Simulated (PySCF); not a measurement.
One of the candidates below gave these computed data.

All candidates are C4H7O (charge -1).

| technique | computed result |
| --- | --- |
| 1H NMR | chemical shifts (computed TMS as zero) by class: 4.95 (1 H), 0.89 (3 H), -0.70 (1 H), -0.78 (1 H), -0.90 (1 H) ppm [GIAO PBE0/pcSseg-1] |
| Rotational structure | rotational constants A, B, C: 10.986, 3.657, 3.135 GHz [GFN2-xTB] |
| 13C NMR | chemical shifts (computed TMS as zero) by class: 78.1 (1 C), 24.1 (1 C), 19.8 (1 C), 19.3 (1 C) ppm [GIAO PBE0/pcSseg-1] |
| NMR, other nuclei | isotropic shieldings of nuclei other than C and H, by class: 207 (1 O) ppm [GIAO PBE0/pcSseg-1] |

Gas-phase values; electronic properties from PySCF, density fitting. Levels stand in brackets. Geometry: GFN2-xTB; no solvent, vibrations or thermal averaging. The HOMO energy is positive, so at this level the finite basis confines the outermost electrons. No diffuse functions stand in pcSseg-1, which bears on an anion's orbital energies. Each NMR value is the plain mean over a class of atoms that symmetry, rotation or inversion makes alike.

Question: Which candidate is it?
A. `C[C@@H]1C[C@H]1[O-]`
B. `C=CCC[O-]`
C. `CC1([O-])CC1`
D. `C/C=C(/C)[O-]`

Answer: A. It is `C[C@@H]1C[C@H]1[O-]`. Numbering: `[CH3:1][C@@H:2]1[CH2:3][C@H:4]1[O-:5]`. 4 carbons fall into 4 classes; from least to most shielded: ring sp3 carbon bound to oxygen [C4] (78.1 ppm), methyl carbon [C1] (24.1 ppm), three-membered-ring carbon [C3] (19.8 ppm), three-membered-ring carbon [C2] (19.3 ppm). Hydrogen classes from least to most shielded: 1 H on an sp3 carbon bound to oxygen, C4 (4.95 ppm), 3 H on a methyl carbon, C1 (0.89 ppm, a mean of values up to 1.3 ppm apart in this geometry), 1 H on a three-membered-ring carbon, C3 (-0.70 ppm), 1 H on a three-membered-ring carbon, C3 (-0.78 ppm), 1 H on a three-membered-ring carbon, C2 (-0.90 ppm). The other shieldings belong to: 207 ppm, alkoxide oxygen [O5]. The optimised geometry has point group C1 and is an asymmetric top.

The others, at the same levels:
- `CC1([O-])CC1` fails: it has 3 carbon classes against 4; its computed 13C shifts are 62.9 (1 C), 36.3 (1 C), 18.6 (2 C) ppm, 1H shifts are 0.93 (3 H), -0.10 (2 H), -0.54 (2 H) ppm and rotational constant A is 6.858 GHz (against 10.986 GHz).
- `C/C=C(/C)[O-]` fails: its computed 13C shifts are 166.9 (1 C), 65.0 (1 C), 30.6 (1 C), 15.1 (1 C) ppm, 1H shifts are 2.61 (1 H), 1.80 (3 H), 1.16 (3 H) ppm and rotational constant A is 9.787 GHz (against 10.986 GHz).
- `C=CCC[O-]` fails: its computed 13C shifts are 149.3 (1 C), 100.5 (1 C), 99.0 (1 C), 63.5 (1 C) ppm, 1H shifts are 6.60 (2 H), 6.45 (1 H), 4.17 (1 H), 4.10 (1 H), 2.03 (2 H) ppm and rotational constant A is 17.751 GHz (against 10.986 GHz).

Each candidate is one conformer, not necessarily the lowest. The conformers computed, where there is a choice (atom-mapped SMILES and torsion angles):
- `[CH2:1]=[CH:2][CH2:3][CH2:4][O-:5]`: C1–C2–C3–C4 -97°, C2–C3–C4–O5 180°

Cost: 4 timed runs behind this (PBE0/pcSseg-1 NMR shielding; inputs of 12 atoms) needed 9 to 21 s of wall time each, on one thread of various AMD EPYC, Arm Neoverse and Intel Xeon processors (where recorded). Some hosts were shared, so the times are rough.
